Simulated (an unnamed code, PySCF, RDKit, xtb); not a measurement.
# Solving CH2BLi, step by step, part 2 of 2

Only the formula CH2BLi is given. Aim: find the structure of lowest free energy at 298.15 K, then its properties.

xtb, the unnamed code and PySCF; isolated molecules.

**13. Frequencies after a tight-binding relaxation (GFN2-xTB)**

Contents of start.xyz:

```xyz
5
c777
C      0.726229     0.480230    -0.544213
B      0.866191    -0.769576    -0.093957
Li    -1.206295     0.078288    -0.343406
H      0.833516     1.492665    -0.915275
H      0.871028    -1.891056     0.313490
```

The run is started by

```bash
$ xtb start.xyz --gfn 2 --ohess tight
```

Standard output (excerpt; [...] marks lines left out):

```text
* xtb version 6.7.1
[...]
          :  # basis functions                  14          :
[...]
          :  # electrons                        10          :
[...]
          :  Hamiltonian                  GFN2-xTB          :
[...]
          :  net charge                          0          :
          :  unpaired electrons                  0          :
[...]
   *** convergence criteria satisfied after 14 iterations ***
[...]
   *** GEOMETRY OPTIMIZATION CONVERGED AFTER 11 ITERATIONS ***
[...]
   *** convergence criteria satisfied after 3 iterations ***
[...]
         ::                     SUMMARY                     ::
         :::::::::::::::::::::::::::::::::::::::::::::::::::::
         :: total energy              -4.567978919260 Eh    ::
         :: gradient norm              0.000192198393 Eh/a0 ::
         :: HOMO-LUMO gap              2.896974662408 eV    ::
         ::.................................................::
         :: SCC energy                -4.667273035867 Eh    ::
         :: -> isotropic ES            0.049778465041 Eh    ::
         :: -> anisotropic ES          0.010600609915 Eh    ::
         :: -> anisotropic XC         -0.001973079357 Eh    ::
         :: -> dispersion             -0.001331248600 Eh    ::
         :: repulsion energy           0.099294116606 Eh    ::
         :: add. restraining           0.000000000000 Eh    ::
         :: total charge               0.000000000000 e     ::
         :::::::::::::::::::::::::::::::::::::::::::::::::::::
[...]
         5        2.0000           -0.2913344              -7.9276 (HOMO)
         6                         -0.1848726              -5.0306 (LUMO)
[...]
     #   Z          covCN         q      C6AA      α(0)
     1   6          2.599    -0.336    37.573    10.024
     2   5          2.622     0.080    20.651     7.685
     3   3          1.539     0.357    37.253    18.461
     4   1          0.927     0.007     2.946     2.684
     5   1          0.942    -0.107     5.813     3.769
[...]
          | TOTAL ENERGY               -4.567978919254 Eh   |
          | TOTAL ENTHALPY             -4.538775141893 Eh   |
          | TOTAL FREE ENERGY          -4.568466233574 Eh   |
          | GRADIENT NORM               0.000192179038 Eh/α |
[...]
```

**14. Electronic excitations (TD-B3LYP/def2-SVPD)**

An in-house driver calls PySCF's response routines at TD-B3LYP/def2-SVPD; it has no typed input.

Standard output:

```text
coarse grid: 4488 points
cycle   1  E = -71.4623738044  dE =  1.270e-01  |g| = 5.858e-01  |ddm| = 3.253e+00
cycle   2  E = -71.1020317063  dE =  3.603e-01  |g| = 1.103e+00  |ddm| = 2.210e+00
cycle   3  E = -71.5659020242  dE = -4.639e-01  |g| = 1.426e-01  |ddm| = 1.648e+00
cycle   4  E = -71.5697422792  dE = -3.840e-03  |g| = 1.002e-01  |ddm| = 2.928e-01
cycle   5  E = -71.5732040660  dE = -3.462e-03  |g| = 9.524e-03  |ddm| = 1.331e-01
cycle   6  E = -71.5732376060  dE = -3.354e-05  |g| = 1.873e-03  |ddm| = 1.911e-02
cycle   7  E = -71.5732389100  dE = -1.304e-06  |g| = 2.545e-04  |ddm| = 3.221e-03
final grid: 44008 points
cycle   8  E = -71.5825017650  dE = -2.146e-05  |g| = 4.792e-03  |ddm| = 3.932e-02
cycle   9  E = -71.5824780690  dE =  2.370e-05  |g| = 1.007e-02  |ddm| = 1.484e-02
cycle  10  E = -71.5825083060  dE = -3.024e-05  |g| = 8.214e-04  |ddm| = 9.882e-03
cycle  11  E = -71.5825085325  dE = -2.265e-07  |g| = 1.563e-04  |ddm| = 1.434e-03
cycle  12  E = -71.5825085416  dE = -9.141e-09  |g| = 4.364e-05  |ddm| = 2.974e-04
cycle  13  E = -71.5825085424  dE = -7.305e-10  |g| = 3.959e-06  |ddm| = 7.389e-05
converged SCF energy = -71.5825085424

Static polarisability (au): isotropic 47.241, principal 43.939 44.731 53.052

Singlet excitations
state   eV       nm        f      main configurations
  1   2.8851    429.7   0.02764   H->L 0.99
  2   3.5723    347.1   0.03773   H-1->L 0.97
  3   3.6845    336.5   0.00145   H->L+1 0.96
  4   4.5337    273.5   0.04342   H-1->L+1 0.89, H->L+6 0.10
  5   4.8471    255.8   0.11785   H->L+2 0.96
  6   5.0740    244.4   0.00604   H-1->L+2 0.85, H->L+3 0.13
  7   5.1861    239.1   0.07483   H->L+3 0.71, H-1->L+2 0.13, H->L+4 0.12
  8   5.3523    231.6   0.04514   H->L+4 0.79, H->L+3 0.15

Triplet excitations (Tamm-Dancoff, eV): 2.8597 3.3648 3.5037
```

The roots found:

```tsv
excited state	energy (eV)	strength
1	2.885	0.0276
2	3.572	0.0377
3	3.684	0.0014
4	4.534	0.0434
5	4.847	0.1178
6	5.074	0.0060
7	5.186	0.0748
8	5.352	0.0451
```

**15. NMR shieldings (GIAO PBE0/pcSseg-1)**

An in-house driver calls PySCF's response routines at GIAO PBE0/pcSseg-1; it has no typed input.

Standard output:

```text
coarse grid: 4488 points
cycle   1  E = -71.3893892143  dE =  1.340e-01  |g| = 5.673e-01  |ddm| = 1.783e+00
cycle   2  E = -71.2015126252  dE =  1.879e-01  |g| = 9.032e-01  |ddm| = 1.128e+00
cycle   3  E = -71.4808102026  dE = -2.793e-01  |g| = 1.570e-01  |ddm| = 8.212e-01
cycle   4  E = -71.4878782079  dE = -7.068e-03  |g| = 5.487e-02  |ddm| = 1.529e-01
cycle   5  E = -71.4889120131  dE = -1.034e-03  |g| = 4.781e-03  |ddm| = 5.048e-02
cycle   6  E = -71.4889199744  dE = -7.961e-06  |g| = 9.018e-04  |ddm| = 6.425e-03
final grid: 44008 points
cycle   7  E = -71.4959617020  dE = -2.566e-05  |g| = 4.825e-03  |ddm| = 2.250e-02
cycle   8  E = -71.4959549936  dE =  6.708e-06  |g| = 6.995e-03  |ddm| = 8.629e-03
cycle   9  E = -71.4959684933  dE = -1.350e-05  |g| = 1.489e-03  |ddm| = 5.143e-03
cycle  10  E = -71.4959692127  dE = -7.194e-07  |g| = 1.196e-04  |ddm| = 1.216e-03
cycle  11  E = -71.4959692180  dE = -5.270e-09  |g| = 2.558e-05  |ddm| = 1.252e-04
cycle  12  E = -71.4959692182  dE = -2.141e-10  |g| = 3.240e-06  |ddm| = 3.078e-05
converged SCF energy = -71.4959692182

GIAO shielding tensors (ppm)
atom      isotropic    diamagn.    paramagn.     s11        s22        s33       span
  0 C      119.270     262.797    -143.526     49.567     62.092    246.152    196.585
  1 B       99.588     203.181    -103.593     40.998     56.123    201.643    160.644
  2 Li      86.620     102.083     -15.463     78.084     78.795    102.981     24.896
  3 H       30.356      31.325      -0.969     25.154     25.454     40.460     15.306
  4 H       29.859      29.469       0.390     26.500     26.691     36.386      9.886
```

Isotropic shieldings (absolute, not shifts):

```tsv
atoms	shielding (ppm)
C1	119.3
B2	99.6
Li3	86.6
H4	30.36
H5	29.86
```

**16. The cation at the same geometry (PBE0/def2-TZVPD)**

Contents of input.yaml:

```yaml
crystal:
  periodic: [false, false, false]
  atoms:
    - symbol: C
      position_ang: [0.726229, 0.480230, -0.544213]
    - symbol: B
      position_ang: [0.866191, -0.769576, -0.093957]
    - symbol: Li
      position_ang: [-1.206295, 0.078288, -0.343406]
    - symbol: H
      position_ang: [0.833516, 1.492665, -0.915275]
    - symbol: H
      position_ang: [0.871028, -1.891056, 0.313490]
basis:
  gaussian:
    orbitals: def2-TZVPD
total_charge: 1
magnetization:
  spin_polarized: true
  initial_magnetization: 1
hamiltonian:
  xc: {name: PBE0}
```

The run is started by

```bash
$ dft run input.yaml --threads 1 --pin off --max-ram 2610MiB --events-out events.jsonl --progress --plain --runs-dir runs
```

Standard output:

```text
Warning: RAYON_NUM_THREADS=1 ignored (pool sized by the plan → 1); use --threads N
[... 2 set-up lines as earlier in the session ...]
  parameter a = 0.25
  parameter kappa = 0.804
  parameter beta = 0.06672455060314922
  exchange = (1 - a)*pbe_x(kappa = kappa, mu = beta*pi^2/3) + a*exact_x
  correlation = pbe_c(beta = beta)
606 factors; their error is unknown
mean field evaluation 1: about -1929.9804 eV, gradient 4.2e1 eV
mean field evaluation 2: about -1925.3669 eV, gradient 4.6e1 eV
mean field evaluation 4: about -1938.6820 eV, gradient 2.9e0 eV
mean field evaluation 8: about -1938.7301 eV, gradient 2.9e-2 eV
mean field evaluation 16: about -1938.7234 eV, gradient 3.8e-4 eV
mean field -1938.72343029 eV, -71.2467719493 hartree, gradient 2.4e-5 eV, S^2 0.753451; 2 other end points of the search recorded, 0 dependent functions left out
reference -1938.72345969 eV, -71.2467730297 hartree; 8, 7 occupied and 101, 102 virtual orbitals, 606 factors
Total energy: -1938.72345969 eV, -71.2467730297 hartree
```

Wall time 2.9 s (1 thread of Arm Neoverse V2, shared host).

Difference from the parent: 7.74 eV.

**17. The anion at the same geometry (PBE0/def2-TZVPD)**

Contents of input.yaml:

```yaml
crystal:
  periodic: [false, false, false]
  atoms:
    - {symbol: C, position_ang: [0.726229, 0.480230, -0.544213]}
    - {symbol: B, position_ang: [0.866191, -0.769576, -0.093957]}
    - {symbol: Li, position_ang: [-1.206295, 0.078288, -0.343406]}
    - {symbol: H, position_ang: [0.833516, 1.492665, -0.915275]}
    - {symbol: H, position_ang: [0.871028, -1.891056, 0.313490]}
basis:
  gaussian:
    orbitals: def2-TZVPD
total_charge: -1
magnetization:
  spin_polarized: true
  initial_magnetization: 1
hamiltonian:
  xc: {name: PBE0}
scf:
  lower_state_search: "off"
```

The run is started by

```bash
$ dft run input.yaml --threads 1 --pin off --max-ram 2610MiB --events-out events.jsonl --progress --plain --runs-dir runs
```

Standard output (excerpt; [...] marks lines left out):

```text
Warning: RAYON_NUM_THREADS=1 ignored (pool sized by the plan → 1); use --threads N
[... 2 set-up lines as earlier in the session ...]
[...]
606 factors; their error is unknown
[...]
mean field -1946.91956554 eV, -71.5479743643 hartree, gradient 8.8e-6 eV, S^2 0.750226; 0 other end points of the search recorded, 0 dependent functions left out
reference -1946.91961718 eV, -71.5479762619 hartree; 9, 8 occupied and 100, 101 virtual orbitals, 606 factors
Total energy: -1946.91961718 eV, -71.5479762619 hartree
Checks for a lower state left out: stability, starts, cluster_reference, orbital_swaps, neighbouring_geometries, increment
```

Wall time 1.7 s (1 thread of Arm Neoverse V2, shared host).

Parent less the species with the added electron: 0.46 eV.

**18. The triplet at the same geometry (PBE0/def2-TZVPD)**

Contents of input.yaml:

```yaml
basis:
  gaussian: {orbitals: def2-TZVPD}
crystal:
  periodic: [false, false, false]
  atoms:
    - {symbol: C, position_ang: [0.726229, 0.480230, -0.544213]}
    - {symbol: B, position_ang: [0.866191, -0.769576, -0.093957]}
    - {symbol: Li, position_ang: [-1.206295, 0.078288, -0.343406]}
    - {symbol: H, position_ang: [0.833516, 1.492665, -0.915275]}
    - {symbol: H, position_ang: [0.871028, -1.891056, 0.313490]}
hamiltonian: {xc: {name: PBE0}}
magnetization: {spin_polarized: true, initial_magnetization: 2}
```

The run is started by

```bash
$ dft run input.yaml --threads 1 --pin off --max-ram 2610MiB --events-out events.jsonl --progress --plain --runs-dir runs
```

Standard output (excerpt; [...] marks lines left out):

```text
Warning: RAYON_NUM_THREADS=1 ignored (pool sized by the plan → 1); use --threads N
[... 7 set-up lines as earlier in the session ...]
606 factors; their error is unknown
mean field evaluation 1: about -1936.4693 eV, gradient 3.3e1 eV
mean field evaluation 2: about -1925.9180 eV, gradient 4.7e1 eV
mean field evaluation 4: about -1943.0827 eV, gradient 2.9e0 eV
mean field evaluation 8: about -1943.2586 eV, gradient 3.8e-1 eV
mean field evaluation 16: about -1943.2606 eV, gradient 7.0e-4 eV
mean field evaluation 32: about -1943.1771 eV, gradient 4.9e-1 eV
mean field -1943.26055867 eV, -71.4135083417 hartree, gradient 6.0e-6 eV, S^2 2.004330; 7 other end points of the search recorded, 0 dependent functions left out
reference -1943.26059753 eV, -71.4135097700 hartree; 9, 7 occupied and 100, 102 virtual orbitals, 606 factors
Total energy: -1943.26059753 eV, -71.4135097700 hartree
```

Wall time 7.8 s (1 thread of Arm Neoverse V2, shared host).

It lies 3.20 eV above the singlet.

**19. Stability of the closed-shell solution (PBE0/def2-SVP)**

Contents of calc.py:

```python
from pyscf import gto, dft

mol = gto.M(
    atom='''
C        0.726229       0.480230      -0.544213
B        0.866191      -0.769576      -0.093957
Li      -1.206295       0.078288      -0.343406
H        0.833516       1.492665      -0.915275
H        0.871028      -1.891056       0.313490
''',
    max_memory=1860,
    verbose=3,
    spin=0,
    basis='def2-svp',
)

ks = dft.RKS(mol, xc='pbe0')
ks = ks.density_fit(auxbasis='def2-universal-jkfit')
ks.grids.level = 3
ks.max_cycle = 100
ks.kernel()
if not ks.converged:
    ks = ks.newton().run(ks.mo_coeff, ks.mo_occ)

e_tot = ks.e_tot
print('E(%s) = %.9f' % ('PBE0', e_tot))
mo_i, mo_e, stable_i, stable_e = ks.stability(internal=True, external=True, return_status=True)
print('stable: internal', stable_i, 'external', stable_e)
```

The run is started by

```bash
$ OMP_NUM_THREADS=1 python calc.py
```

Standard output:

```text
converged SCF energy = -71.4531534107783
E(PBE0) = -71.453153411
<class 'pyscf.df.df_jk.DFRKS'> wavefunction is stable in the internal stability analysis
<class 'pyscf.df.df_jk.DFRKS'> wavefunction is stable in the real -> complex stability analysis
<class 'pyscf.df.df_jk.DFRKS'> wavefunction is stable in the RHF/RKS -> UHF/UKS stability analysis
stable: internal True external True
```

**20. Outcome**

What follows sums up all 2 parts.

```
                                                       quantity                                                                   value
                                         lowest structure found                                           [Li]1[BH][CH]1 ‡, singlet, Cs
                                                  next finalist                           [Li][B]=C, singlet, 19.3 kcal/mol higher in G
                      share at equilibrium, among the finalists                                                                 100.0 %
                                                         funnel  25 starts, 4 minima at GFN2-xTB, 7 screening runs, 3 relaxed, 2 ranked
harmonic wavenumbers, lowest and highest (PBE0-D3(BJ)/def2-SVP)                                                       265 and 3360 cm⁻¹
                            rotational constants, same geometry                                              1.106, 0.7188, 0.4356 cm⁻¹
                                dipole moment (PBE0/def2-TZVPD)                                                                  6.21 D
                                  HOMO energy (PBE0/def2-TZVPD)                                                                -5.54 eV
                                  LUMO energy (PBE0/def2-TZVPD)                                                                -1.26 eV
                                HOMO–LUMO gap (PBE0/def2-TZVPD)                                                                 4.28 eV
                         lowest excitation (TD-B3LYP/def2-SVPD)                                                     2.89 eV (f = 0.028)
                   strongest of the states computed, same level                                                     4.85 eV (f = 0.118)
            lowest triplet excitation, same level, Tamm-Dancoff                                                                 2.86 eV
                                     vertical ionisation energy                                                                 7.74 eV
                                     vertical electron affinity                                                                 0.46 eV
                                  vertical triplet less singlet                                                                +3.20 eV
```

**Reading.** The lowest structure found is `[Li]1[BH][CH]1` ‡. The margin of 19.3 kcal/mol over the next finalist is beyond the usual error of the last level; it says nothing of structures that weren't ranked. GFN2-xTB, HF/STO-3G, r2SCAN-D4/def2-SVP, PBE0-D3(BJ)/def2-SVP, HF/def2-TZVPP and MP2/def2-TZVPP already put its bonding pattern lowest among the structures in one piece. The search is not exhaustive (a finite list of starts, one conformer a finalist), so a lower isomer can't be ruled out. Bonds to the alkali or alkaline-earth atom are largely ionic, and its place along soft bends is ill-defined. The lowest isomer need not be the one that is made and kept in a bottle, which depends on barriers.

‡ marks the bonded skeleton alone, with all bonds drawn single: no Lewis structure was assigned that passes a check against the bond lengths.
